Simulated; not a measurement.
Born–Oppenheimer molecular dynamics of ClH₄NSi (7 atoms, charge 0, multiplicity 1). It starts at the highest image of a converged band. Of that band: The profile has 2 maxima (images 3, 7) with wells between them (image 5): this band takes more than one step, which may be the mechanism or a detour left from its start path. Neighbouring images differ by up to 1.9 eV, so the band resolves the path poorly. A vibrational analysis at the climbing image gives one clearly imaginary mode, 1510i cm⁻¹: a first-order saddle point.

Theory: RKS PBE0-D4/def2-SVP.

* ensemble: NVE (velocity Verlet)
* time step: 0.5 fs
* steps asked: 200
* starting velocities drawn for: 300 K
* seed: 9309

Frames 1 fs apart, positions in Å, forces in eV/Å.

Velocities at 20 fs (Å/ps):

```
Si 1.61 1.28 -1.30
N 2.17 -0.50 0.97
H -14.77 -8.86 -11.06
H 7.48 10.94 -6.49
H -3.76 2.80 32.39
H -14.03 7.32 1.68
Cl -1.42 -1.16 0.18
```

```xyz
7
Properties=species:S:1:pos:R:3:forces:R:3 time_fs=20 energy_less_start_eV=0.073 T=188
Si 0.241 -0.135 -0.258 1.12 -0.37 -0.92
N 0.972 -0.043 1.498 0.59 1.18 -0.22
H 1.140 -0.819 2.101 0.07 -1.07 0.38
H 0.980 0.819 2.071 -0.06 -0.29 -0.39
H 1.733 -0.236 0.467 -0.11 0.32 0.95
H -0.266 1.226 -0.257 -0.42 0.94 0.04
Cl -1.385 -1.350 -0.251 -1.19 -0.71 0.18
7
Properties=species:S:1:pos:R:3:forces:R:3 time_fs=21 energy_less_start_eV=-0.001 T=303
Si 0.243 -0.134 -0.260 0.82 -0.14 -1.27
N 0.975 -0.043 1.499 0.75 1.10 -0.30
H 1.125 -0.833 2.092 0.02 -0.91 0.41
H 0.987 0.828 2.062 -0.01 -0.46 -0.39
H 1.729 -0.232 0.505 -0.08 0.41 1.24
H -0.282 1.238 -0.255 -0.33 0.67 0.09
Cl -1.387 -1.351 -0.251 -1.17 -0.68 0.22
7
Properties=species:S:1:pos:R:3:forces:R:3 time_fs=22 energy_less_start_eV=-0.113 T=477
Si 0.245 -0.133 -0.262 0.45 0.18 -1.69
N 0.978 -0.042 1.500 0.98 0.41 -0.21
H 1.111 -0.855 2.087 -0.10 -0.35 0.17
H 0.994 0.833 2.050 0.04 -0.43 -0.26
H 1.724 -0.223 0.554 0.00 0.52 1.55
H -0.301 1.255 -0.252 -0.21 0.30 0.15
Cl -1.389 -1.353 -0.251 -1.16 -0.64 0.28
7
Properties=species:S:1:pos:R:3:forces:R:3 time_fs=23 energy_less_start_eV=-0.253 T=692
Si 0.247 -0.132 -0.264 0.08 0.51 -2.15
N 0.981 -0.041 1.501 1.12 -0.57 -0.02
H 1.096 -0.881 2.083 -0.23 0.34 -0.12
H 1.002 0.834 2.036 0.09 -0.22 -0.03
H 1.719 -0.210 0.618 0.18 0.61 1.76
H -0.322 1.276 -0.248 -0.09 -0.06 0.22
Cl -1.391 -1.355 -0.251 -1.15 -0.61 0.34
7
Properties=species:S:1:pos:R:3:forces:R:3 time_fs=24 energy_less_start_eV=-0.407 T=930
Si 0.250 -0.130 -0.268 -0.22 0.79 -2.55
N 0.985 -0.041 1.501 0.88 -1.37 0.36
H 1.078 -0.903 2.078 -0.32 0.87 -0.28
H 1.010 0.833 2.021 0.11 0.05 0.24
H 1.716 -0.191 0.698 0.67 0.60 1.56
H -0.344 1.296 -0.241 0.01 -0.37 0.28
Cl -1.393 -1.356 -0.250 -1.13 -0.57 0.40
7
Properties=species:S:1:pos:R:3:forces:R:3 time_fs=25 energy_less_start_eV=-0.535 T=1126
Si 0.252 -0.128 -0.272 -0.35 1.01 -2.75
N 0.990 -0.041 1.502 -0.12 -1.62 1.21
H 1.058 -0.918 2.071 -0.36 1.09 -0.25
H 1.020 0.833 2.009 0.05 0.25 0.49
H 1.720 -0.166 0.793 1.79 0.41 0.54
H -0.366 1.313 -0.233 0.09 -0.61 0.31
Cl -1.396 -1.358 -0.250 -1.09 -0.53 0.45
7
Properties=species:S:1:pos:R:3:forces:R:3 time_fs=26 energy_less_start_eV=-0.596 T=1222
Si 0.254 -0.126 -0.277 -0.32 1.17 -2.71
N 0.995 -0.042 1.504 -1.75 -1.24 2.21
H 1.034 -0.922 2.061 -0.37 0.97 -0.02
H 1.030 0.835 2.001 -0.12 0.27 0.68
H 1.741 -0.138 0.893 3.42 0.09 -0.95
H -0.387 1.324 -0.221 0.16 -0.77 0.31
Cl -1.399 -1.360 -0.249 -1.02 -0.49 0.49
7
Properties=species:S:1:pos:R:3:forces:R:3 time_fs=27 energy_less_start_eV=-0.712 T=1404
Si 0.256 -0.124 -0.283 -0.16 1.27 -2.50
N 0.999 -0.045 1.507 -2.22 -0.50 1.95
H 1.006 -0.917 2.052 -0.38 0.54 0.36
H 1.038 0.839 1.999 -0.38 0.10 0.78
H 1.794 -0.108 0.984 3.84 -0.11 -1.39
H -0.406 1.328 -0.205 0.21 -0.85 0.29
Cl -1.403 -1.363 -0.248 -0.92 -0.45 0.52
7
Properties=species:S:1:pos:R:3:forces:R:3 time_fs=28 energy_less_start_eV=-0.932 T=1737
Si 0.258 -0.121 -0.289 0.03 1.29 -2.27
N 1.001 -0.047 1.511 -0.21 0.41 0.36
H 0.975 -0.907 2.045 -0.37 -0.05 0.77
H 1.043 0.844 2.005 -0.67 -0.17 0.75
H 1.883 -0.079 1.063 1.78 -0.21 -0.43
H -0.424 1.323 -0.188 0.24 -0.86 0.27
Cl -1.407 -1.365 -0.247 -0.81 -0.41 0.55
7
Properties=species:S:1:pos:R:3:forces:R:3 time_fs=29 energy_less_start_eV=-1.022 T=1877
Si 0.260 -0.118 -0.297 0.19 1.24 -2.08
N 1.003 -0.050 1.516 2.48 1.28 -0.84
H 0.941 -0.897 2.046 -0.33 -0.48 1.03
H 1.042 0.847 2.019 -0.89 -0.47 0.61
H 1.988 -0.053 1.138 -1.00 -0.40 0.46
H -0.439 1.311 -0.167 0.25 -0.79 0.25
Cl -1.411 -1.367 -0.246 -0.69 -0.37 0.57
7
Properties=species:S:1:pos:R:3:forces:R:3 time_fs=30 energy_less_start_eV=-0.956 T=1779
Si 0.262 -0.114 -0.305 0.30 1.11 -1.91
N 1.007 -0.051 1.520 4.20 1.64 -0.94
H 0.903 -0.892 2.057 -0.26 -0.47 0.95
H 1.032 0.846 2.038 -1.01 -0.68 0.40
H 2.084 -0.030 1.217 -2.88 -0.62 0.69
H -0.452 1.290 -0.145 0.22 -0.65 0.23
Cl -1.415 -1.370 -0.245 -0.57 -0.33 0.59
7
Properties=species:S:1:pos:R:3:forces:R:3 time_fs=31 energy_less_start_eV=-0.889 T=1677
Si 0.264 -0.110 -0.314 0.39 0.92 -1.74
N 1.013 -0.052 1.523 4.81 1.35 -0.29
H 0.863 -0.891 2.077 -0.10 -0.01 0.53
H 1.012 0.839 2.060 -1.03 -0.73 0.19
H 2.153 -0.014 1.302 -3.78 -0.78 0.51
H -0.463 1.264 -0.120 0.16 -0.45 0.21
Cl -1.419 -1.373 -0.243 -0.45 -0.29 0.59
```

Of the whole run (100 fs, mean temperature of the second half 1079 K): The conserved energy stayed within 0.73 meV per atom of its start (net change 0.043 meV per atom), so the integration is sound. The kinetic energy rose, since the run started high on the potential surface and went downhill. It ends in pieces (ClHSi + H3N), so much of that is their flight and rotation, not heat. A run of 0.1 ps of so small a system gives no equilibrium averages. The orbitals stay closed-shell, which can raise the energy where a bond breaks towards radicals; this wasn't checked here.

Time of the run: 5.5 min on 1 thread of Arm Neoverse V2 (shared host), peak memory 0.12 GiB.
